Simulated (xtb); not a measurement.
HLi, charge -1, doublet, at the geometry of the source list (GFN-xTB shapes and energies of metal compounds can be far from the true ones) (a state made from the parent by changing its charge; the spin is typed, not shown lowest); GFN0-xTB with GBSA(thf) run with xtb.

xtb was given this input:
```
$ xtb mol.xyz --gfn 0 --chrg -1 --uhf 1 --gbsa thf --json

# file mol.xyz
2

Li     0.38270000     0.11610000    -0.55960000
H     -0.38270000    -0.11610000     0.55960000
```

Question: What does xtb print? Leave out banner, timings and long lists.

Answer: 
```
   ID    Z sym.   atoms
    1    3 Li     1
    2    1 H      2

           -------------------------------------------------
          |                Calculation Setup                |
           -------------------------------------------------

           -------------------------------------------------
          |                 G F N 0 - x T B                 |
           -------------------------------------------------

      * Solvation model:               GBSA
        Solvent                        thf
        Parameter file                 internal GFN2-xTB/GBSA
        Dielectric constant                7.6000E+00
        Reference state                gsolv [1 M gas/solution]
        Free energy shift                  3.3994E-03 Eh       2.1331E+00 kcal/mol
        Temperature                        2.9815E+02 K
        Density                            8.8300E-01 kg/L
        Solvent mass                       7.2106E+01 g/mol
        Interaction kernel             Still
        Born radius scaling (c1)           1.5128E+00
        Born radii integrator          GBOBC
        Born offset                        6.0704E-04 a0       1.1471E-03 AA
        H-bond correction              true
        Ion screening                  false
        Surface tension                    1.0000E-05 Eh       1.5569E+01 dyn/cm
        Grid points                               230 per atom

          ...................................................
          :                      SETUP                      :
          :.................................................:
          :  # basis functions                   6          :
          :  # atomic orbitals                   6          :
          :  # shells                            4          :
          :  # electrons                         3          :
          :  electronic temp.          300.0000000     K    :
          :  accuracy                    1.0000000          :
          :  -> integral cutoff          0.2500000E+02      :
          :  -> integral neglect         0.1000000E-07      :
          ...................................................

         :::::::::::::::::::::::::::::::::::::::::::::::::::::
         ::                     SUMMARY                     ::
         :::::::::::::::::::::::::::::::::::::::::::::::::::::
         :: total energy              -2.213894322603 Eh    ::
         :: total w/o Gsasa/hb        -2.204952187882 Eh    ::
         :: gradient norm              0.042562981704 Eh/a0 ::
         :: HOMO-LUMO gap              3.108270089776 eV    ::
         ::.................................................::
         :: H0 energy                 -1.174420373273 Eh    ::
         :: repulsion energy           0.003621540309 Eh    ::
         :: electrostat energy        -1.042353080851 Eh    ::
         :: -> Gsolv                   0.000000000000 Eh    ::
         ::    -> Gsasa               -0.012341499778 Eh    ::
         ::    -> Gshift               0.003399365057 Eh    ::
         :: dispersion energy         -0.000742408788 Eh    ::
         :: short-range corr.          0.000000000000 Eh    ::
         :: add. restraining           0.000000000000 Eh    ::
         :: total charge              -1.000000000000 e     ::
         :::::::::::::::::::::::::::::::::::::::::::::::::::::

           -------------------------------------------------
          |                Property Printout                |
           -------------------------------------------------

    * Orbital Energies and Occupations

         #    Occupation            Energy/Eh            Energy/eV
      -------------------------------------------------------------
         1        2.0000           -0.4703089             -12.7978
         2        1.0000           -0.2338026              -6.3621 (HOMO)
         3                         -0.1195757              -3.2538 (LUMO)
         4                         -0.1195757              -3.2538
         5                         -0.1019383              -2.7739
         6                          0.1763859               4.7997
      -------------------------------------------------------------
                  HL-Gap            0.1142268 Eh            3.1083 eV
             Fermi-level            0.0000000 Eh            0.0000 eV

     #   Z          covCN         q      C6AA      α(0)
     1   3 Li       0.812     0.167    46.209    21.588
     2   1 H        0.812    -1.167  1253.286    55.583

 Mol. C6AA /au·bohr⁶  :       1643.672985
 Mol. C8AA /au·bohr⁸  :      29047.883780
 Mol. α(0) /au        :         77.171194

Wiberg/Mayer (AO) data.
largest (>0.10) Wiberg bond orders for each atom

 ---------------------------------------------------------------------------
     #   Z sym  total        # sym  WBO       # sym  WBO       # sym  WBO
 ---------------------------------------------------------------------------
     1   3 Li   0.630 --     2 H    0.630
     2   1 H    0.630 --     1 Li   0.630
 ---------------------------------------------------------------------------

Topologies differ in total number of bonds
Writing topology from bond orders to xtbtopo.mol

 dipole moment from electron density (au)
     X       Y       Z
  -0.2987  -0.0906   0.4367  total (Debye):    1.364

           -------------------------------------------------
          | TOTAL ENERGY               -2.213894322603 Eh   |
          | GRADIENT NORM               0.042562981704 Eh/α |
          | HOMO-LUMO GAP               3.108270089776 eV   |
           -------------------------------------------------

normal termination of xtb
```
